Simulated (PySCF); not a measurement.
# Solver options tried on SH, part 2 of 3

PySCF 2.14.0; each run moves one setting of the base script, with the edits that it forces.

## Step 4: Second-order solver on

Run 2 changes second-order solver: off → on.

The input, input.py:

```python
from pyscf import gto, scf

mol = gto.M(
    atom='H 0 0 0; S 0 0 1.24',
    basis='def2-tzvpp',
    charge=0,
    spin=1,
    verbose=4,
)
mf = scf.UHF(mol)
mf = mf.newton()
mf.kernel()
mf.analyze()
print('orbital energies (hartree):', [e[max(0, n-3):n+3].round(4) for e, n in zip(mf.mo_energy, mol.nelec)])
```

Started as:

```console
> OMP_NUM_THREADS=1 python input.py
```

The log of the run:

```text
[... 20 set-up lines left out, the same as in an earlier log ...]
******** <class 'pyscf.soscf.newton_ah.SecondOrderUHF'> ********
method = SecondOrderUHF
[... 2 set-up lines left out, the same as in an earlier log ...]
level_shift factor = 0
[... 10 set-up lines left out, the same as in an earlier log ...]
******** <class 'pyscf.scf.uhf.UHF'> Newton solver flags ********
SCF tol = 1e-09
conv_tol_grad = None
max. SCF cycles = 50
[... 2 set-up lines left out, the same as in an earlier log ...]
max_cycle_inner = 12
max_stepsize = 0.05
ah_start_tol = 1e+09
ah_level_shift = 0
ah_conv_tol = 1e-12
ah_lindep = 1e-14
ah_start_cycle = 1
ah_max_cycle = 40
ah_grad_trust_region = 2.5
kf_interval = 4
kf_trust_region = 5
canonicalization = True
Set conv_tol_grad to 3.16228e-05
[... the frontier-level lines of each cycle are left out ...]
[... 1 set-up line left out, the same as in an earlier log ...]
[... 1 set-up line left out, the same as in an earlier log ...]
[... 1 set-up line left out, the same as in an earlier log ...]
Initial guess E= -398.076952204399  |g|= 0.141116
macro= 0  E= -398.093750068377  delta_E= -0.0167979  |g|= 3.43834e-05  4 KF 15 JK
macro= 1  E= -398.093750068377  delta_E= -5.68434e-13  |g|= 3.64485e-06  1 KF 2 JK
Canonicalize SCF orbitals
macro X = 2  E=-398.093750068377  |g|= 3.64485e-06  total 6 KF 20 JK
converged SCF energy = -398.093750068377  <S^2> = 0.76382537  2S+1 = 2.0137779
**** SCF Summaries ****
Total Energy =                        -398.093750068377119
Nuclear Repulsion Energy =               6.828093044129034
One-electron Energy =                 -563.708696142618010
Two-electron Energy =                  158.786853030111814
Two-electron Coulomb Energy =          184.201347720999109
DFT Exchange-Correlation Energy =      -25.414494690887295
**** MO energy ****
                             alpha | beta                alpha | beta
MO #1   energy= -91.9773095268934  | -91.967438729725   occ= 1 | 1
MO #2   energy= -8.98363246166517  | -8.97391574345369  occ= 1 | 1
MO #3   energy= -6.67960783243653  | -6.65684793605993  occ= 1 | 1
MO #4   energy= -6.66165968171548  | -6.65429775144548  occ= 1 | 1
MO #5   energy= -6.659633729647    | -6.63778731691676  occ= 1 | 1
MO #6   energy= -1.00480978108791  | -0.915997133540366 occ= 1 | 1
MO #7   energy= -0.566989886487249 | -0.544364522987848 occ= 1 | 1
MO #8   energy= -0.47002926588517  | -0.379818264243929 occ= 1 | 1
MO #9   energy= -0.400850518203461 | 0.00840857292411226 occ= 1 | 0
MO #10  energy= 0.148808397629558  | 0.157647136944356  occ= 0 | 0
MO #11  energy= 0.289952082035293  | 0.306414096723704  occ= 0 | 0
MO #12  energy= 0.384712060988882  | 0.422236282697363  occ= 0 | 0
MO #13  energy= 0.415808356213399  | 0.452688733477624  occ= 0 | 0
MO #14  energy= 0.442771303911957  | 0.457915718977743  occ= 0 | 0
MO #15  energy= 0.455203492272827  | 0.494288468630551  occ= 0 | 0
MO #16  energy= 0.491980120991163  | 0.526576050211611  occ= 0 | 0
MO #17  energy= 0.497960505816474  | 0.571887831282204  occ= 0 | 0
MO #18  energy= 0.501899459494431  | 0.574444196427924  occ= 0 | 0
MO #19  energy= 0.668576735383104  | 0.688297491867926  occ= 0 | 0
MO #20  energy= 0.855537184246129  | 0.868934927633297  occ= 0 | 0
MO #21  energy= 1.04874357353342   | 1.06867139146242   occ= 0 | 0
MO #22  energy= 1.06939437981916   | 1.07066273282738   occ= 0 | 0
MO #23  energy= 1.40376320317798   | 1.41958151574552   occ= 0 | 0
MO #24  energy= 1.68530992968249   | 1.72021407239644   occ= 0 | 0
MO #25  energy= 1.71627306852323   | 1.72417865004339   occ= 0 | 0
MO #26  energy= 1.71697795846514   | 1.75140286328248   occ= 0 | 0
MO #27  energy= 1.72051453859499   | 1.75147435768106   occ= 0 | 0
MO #28  energy= 1.88622320197569   | 1.89462603748393   occ= 0 | 0
MO #29  energy= 1.88747509780685   | 1.91895518048423   occ= 0 | 0
MO #30  energy= 1.88819526442146   | 1.91923789261274   occ= 0 | 0
MO #31  energy= 1.90670327754011   | 1.95347088474846   occ= 0 | 0
MO #32  energy= 1.90691456608138   | 1.95347452326503   occ= 0 | 0
MO #33  energy= 2.02433241225781   | 2.03085128907427   occ= 0 | 0
MO #34  energy= 2.02897502903845   | 2.08421006385178   occ= 0 | 0
MO #35  energy= 2.0771370418857    | 2.09257462620702   occ= 0 | 0
MO #36  energy= 2.19339691856759   | 2.22996603937213   occ= 0 | 0
MO #37  energy= 2.23113398567926   | 2.23453907327684   occ= 0 | 0
MO #38  energy= 2.41264420300953   | 2.41898707534406   occ= 0 | 0
MO #39  energy= 2.96327039094767   | 2.96722813212154   occ= 0 | 0
MO #40  energy= 3.61315752356141   | 3.61706788609357   occ= 0 | 0
MO #41  energy= 3.61334262772672   | 3.61708788316603   occ= 0 | 0
MO #42  energy= 3.96919987827551   | 3.97275368091493   occ= 0 | 0
MO #43  energy= 3.98028536083304   | 3.97855819727285   occ= 0 | 0
MO #44  energy= 4.358746630462     | 4.36468001718389   occ= 0 | 0
MO #45  energy= 4.3726524112194    | 4.37265265385474   occ= 0 | 0
MO #46  energy= 4.3932853751928    | 4.39327153233213   occ= 0 | 0
MO #47  energy= 5.10454121466635   | 5.10699089616298   occ= 0 | 0
MO #48  energy= 7.19280500858286   | 7.20356031781053   occ= 0 | 0
MO #49  energy= 7.19317798294804   | 7.20372344650367   occ= 0 | 0
MO #50  energy= 7.32231448284955   | 7.33376943385432   occ= 0 | 0
MO #51  energy= 7.34533354197409   | 7.34698137320158   occ= 0 | 0
MO #52  energy= 7.60407896296042   | 7.60997917175086   occ= 0 | 0
MO #53  energy= 9.47826521550015   | 9.5155789414824    occ= 0 | 0
MO #54  energy= 9.5106589339017    | 9.51657701572219   occ= 0 | 0
MO #55  energy= 9.93769412386175   | 9.94290567420335   occ= 0 | 0
MO #56  energy= 20.9575070847053   | 20.9695341853004   occ= 0 | 0

To work with the spin densities directly, `use mulliken_meta_spin()` only printing them here.

 ** Mulliken spin pop alpha/beta on meta-lowdin orthogonal AOs **
 ** Mulliken Spin Density (per AO)  **
spin_pop of  0 H 1s       -0.02163
spin_pop of  0 H 2s       -0.00042
spin_pop of  0 H 3s        0.00011
spin_pop of  0 H 2px       0.00044
spin_pop of  0 H 2py       0.00002
spin_pop of  0 H 2pz       0.00012
spin_pop of  0 H 3px       0.00001
spin_pop of  0 H 3py      -0.00000
spin_pop of  0 H 3pz      -0.00003
spin_pop of  0 H 3dxy     -0.00000
spin_pop of  0 H 3dyz      0.00001
spin_pop of  0 H 3dz^2     0.00001
spin_pop of  0 H 3dxz      0.00002
spin_pop of  0 H 3dx2-y2   -0.00000
spin_pop of  1 S 1s       -0.00000
spin_pop of  1 S 2s        0.00000
spin_pop of  1 S 3s        0.03081
spin_pop of  1 S 4s       -0.00020
spin_pop of  1 S 5s        0.00002
spin_pop of  1 S 2px       0.00007
spin_pop of  1 S 2py       0.00000
spin_pop of  1 S 2pz       0.00000
spin_pop of  1 S 3px       0.93586
spin_pop of  1 S 3py       0.06228
spin_pop of  1 S 3pz      -0.01107
spin_pop of  1 S 4px       0.00014
spin_pop of  1 S 4py      -0.00057
spin_pop of  1 S 4pz       0.00040
spin_pop of  1 S 5px       0.00003
spin_pop of  1 S 5py      -0.00001
spin_pop of  1 S 5pz       0.00002
spin_pop of  1 S 6px       0.00004
spin_pop of  1 S 6py      -0.00002
spin_pop of  1 S 6pz       0.00004
spin_pop of  1 S 3dxy     -0.00012
spin_pop of  1 S 3dyz      0.00058
spin_pop of  1 S 3dz^2     0.00260
spin_pop of  1 S 3dxz      0.00068
spin_pop of  1 S 3dx2-y2   -0.00041
spin_pop of  1 S 4dxy      0.00000
spin_pop of  1 S 4dyz      0.00000
spin_pop of  1 S 4dz^2    -0.00007
spin_pop of  1 S 4dxz      0.00001
spin_pop of  1 S 4dx2-y2    0.00000
spin_pop of  1 S 5dxy     -0.00000
spin_pop of  1 S 5dyz      0.00001
spin_pop of  1 S 5dz^2    -0.00002
spin_pop of  1 S 5dxz      0.00002
spin_pop of  1 S 5dx2-y2   -0.00001
spin_pop of  1 S 4f-3      0.00025
spin_pop of  1 S 4f-2      0.00002
spin_pop of  1 S 4f-1     -0.00012
spin_pop of  1 S 4f+0     -0.00023
spin_pop of  1 S 4f+1     -0.00001
spin_pop of  1 S 4f+2      0.00007
spin_pop of  1 S 4f+3      0.00025
 ** Mulliken Spin Density (per atom)  **
spin density of  0 H =     -0.02133
spin density of  1 S =      1.02133
 ** Mulliken pop alpha/beta on meta-lowdin orthogonal AOs **
 ** Mulliken pop       alpha | beta **
pop of  0 H 1s        0.43718 | 0.45881
pop of  0 H 2s        0.00816 | 0.00857
pop of  0 H 3s        0.00089 | 0.00078
pop of  0 H 2px       0.00050 | 0.00006
pop of  0 H 2py       0.00090 | 0.00088
pop of  0 H 2pz       0.00338 | 0.00326
pop of  0 H 3px       0.00001 | 0.00000
pop of  0 H 3py       0.00001 | 0.00001
pop of  0 H 3pz       0.00043 | 0.00046
pop of  0 H 3dxy      0.00000 | 0.00000
pop of  0 H 3dyz      0.00002 | 0.00000
pop of  0 H 3dz^2     0.00045 | 0.00044
pop of  0 H 3dxz      0.00002 | 0.00000
pop of  0 H 3dx2-y2    0.00001 | 0.00001
pop of  1 S 1s        1.00000 | 1.00000
pop of  1 S 2s        0.99998 | 0.99998
pop of  1 S 3s        0.91444 | 0.88363
pop of  1 S 4s        0.00318 | 0.00338
pop of  1 S 5s        0.00005 | 0.00003
pop of  1 S 2px       1.00000 | 0.99993
pop of  1 S 2py       1.00000 | 0.99999
pop of  1 S 2pz       0.99999 | 0.99999
pop of  1 S 3px       0.99819 | 0.06232
pop of  1 S 3py       0.99743 | 0.93514
pop of  1 S 3pz       0.61263 | 0.62370
pop of  1 S 4px       0.00020 | 0.00006
pop of  1 S 4py       0.00033 | 0.00090
pop of  1 S 4pz       0.00521 | 0.00481
pop of  1 S 5px       0.00004 | 0.00001
pop of  1 S 5py       0.00005 | 0.00006
pop of  1 S 5pz       0.00017 | 0.00016
pop of  1 S 6px       0.00005 | 0.00001
pop of  1 S 6py       0.00001 | 0.00002
pop of  1 S 6pz       0.00021 | 0.00017
pop of  1 S 3dxy      0.00039 | 0.00051
pop of  1 S 3dyz      0.00091 | 0.00033
pop of  1 S 3dz^2     0.01137 | 0.00877
pop of  1 S 3dxz      0.00071 | 0.00002
pop of  1 S 3dx2-y2    0.00126 | 0.00167
pop of  1 S 4dxy      0.00000 | 0.00000
pop of  1 S 4dyz      0.00001 | 0.00001
pop of  1 S 4dz^2     0.00015 | 0.00023
pop of  1 S 4dxz      0.00001 | 0.00000
pop of  1 S 4dx2-y2    0.00000 | 0.00000
pop of  1 S 5dxy      0.00000 | 0.00000
pop of  1 S 5dyz      0.00002 | 0.00001
pop of  1 S 5dz^2     0.00005 | 0.00007
pop of  1 S 5dxz      0.00002 | 0.00000
pop of  1 S 5dx2-y2    0.00000 | 0.00001
pop of  1 S 4f-3      0.00025 | 0.00001
pop of  1 S 4f-2      0.00002 | 0.00000
pop of  1 S 4f-1      0.00006 | 0.00018
pop of  1 S 4f+0      0.00032 | 0.00055
pop of  1 S 4f+1      0.00000 | 0.00001
pop of  1 S 4f+2      0.00007 | 0.00001
pop of  1 S 4f+3      0.00025 | 0.00001
In total             9.00000 | 8.00000
 ** Mulliken atomic charges   ( Nelec_alpha | Nelec_beta ) **
charge of  0H =      0.07477  (     0.45195      0.47328 )
charge of  1S =     -0.07477  (     8.54805      7.52672 )
Dipole moment(X, Y, Z, Debye):  0.00000, -0.00000, -0.91717
orbital energies (hartree): [array([-0.567 , -0.47  , -0.4009,  0.1488,  0.29  ,  0.3847]), array([-0.916 , -0.5444, -0.3798,  0.0084,  0.1576,  0.3064])]
```

Wall time 1.1 s (1 thread of Arm Neoverse V1, shared host).

This run: E(SCF) = -398.093750 Eh (no change), 2 macro-iterations, ⟨S²⟩ = 0.764, μ = 0.92 D.

[end of part 2 of 3]
